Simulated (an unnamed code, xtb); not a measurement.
Molecule: silicon monoxide, SiO, net charge 0, singlet state. SMILES: O=[Si]

Atoms: Si1, O2. Bonds: Si1-O2.

Optimised bond lengths (Å) and angles (degrees) at several levels: GFN-FF with xtb; GFN2-xTB with xtb; B3LYP-D3(BJ)/def2-TZVP with the unnamed code; wB97X-V/def2-TZVP with the unnamed code; MP2/def2-TZVP with the unnamed code.

```csv
coordinate,GFN-FF,GFN2-xTB,B3LYP-D3(BJ)/def2-TZVP,wB97X-V/def2-TZVP,MP2/def2-TZVP
Si1-O2,1.506,1.509,1.513,1.507,(withheld)
```

Task: What belongs in the gaps?

Result: 
- Si1-O2, MP2/def2-TZVP: 1.530
